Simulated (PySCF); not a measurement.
**Gas-phase XPS of `F[C@@H]1C[C@H](F)S1`, computed**

Compound: C3H4F2S.
Cartesian coordinates in Å at the PBE0-D3(BJ)/def2-SVP level; atoms count from 1:
```
atom  x, y, z in Å
F1    -1.899    0.314   -1.169
C2    -1.158    0.249   -0.033
C3     0.317    0.586   -0.236
C4     0.888   -0.696    0.363
F5     1.728   -1.365   -0.468
S6    -0.773   -1.445    0.545
H7    -1.679    0.835    0.740
H8     0.663    1.527    0.217
H9     0.534    0.601   -1.313
H10    1.395   -0.585    1.334
```

Computed with delta-SCF UKS SCAN, pcX-2 on the ionised atom, pcseg-1 elsewhere, spin-free X2C (PySCF 2.14.0). Binding energies are ΔSCF values: E(core-ionised, relaxed orbitals) − E(ground state) at a fixed geometry, referred to the vacuum level.

Problem. List the computed XPS lines with their assignment.

Solution. 
| atom(s) | environment | level | binding energy (eV) | above the level's lowest (eV) | count |
| --- | --- | --- | --- | --- | --- |
| C3 | four-membered-ring carbon | C 1s | 291.70 | 0.00 | 1 |
| C2/C4 | sp3 C–F carbon | C 1s | 293.93 | +2.23 | 2 |
| F1/F5 | alkyl fluorine | F 1s | 692.80 | 0.00 | 2 |
| S6 | sulfide sulfur | S 1s | 2477.39 | 0.00 | 1 |

Lowest listed C 1s: C3, bonded to 2 C and 2 H. Highest, 2.23 eV above it: C2/C4, bonded to F, S, C and H.

Problem. Give the binding energy of C 1s of C3 in hartree and in kJ/mol.

Solution. 291.70 eV = 10.7198 Eh = 28145 kJ/mol.

Problem. Which effective nuclear charge Zeff reproduces each element's mean 1s value in the hydrogen-like formula E = 13.606 eV × Zeff²?

Solution. C (Z = 6): mean 293.2 eV, Zeff = 4.64, Z − Zeff = 1.36; F (Z = 9): mean 692.8 eV, Zeff = 7.14, Z − Zeff = 1.86; S (Z = 16): mean 2477.4 eV, Zeff = 13.49, Z − Zeff = 2.51. Means run over the listed sites, weighted by atom count.

The first atom of each set that the bonding makes equivalent was ionised and stands for the set. Not every level is listed. Geometry: PBE0-D3(BJ)/def2-SVP; no solvent, vibrations or thermal averaging.

On one thread of an Arm Neoverse V1 (shared host), this took 29 s of wall time.
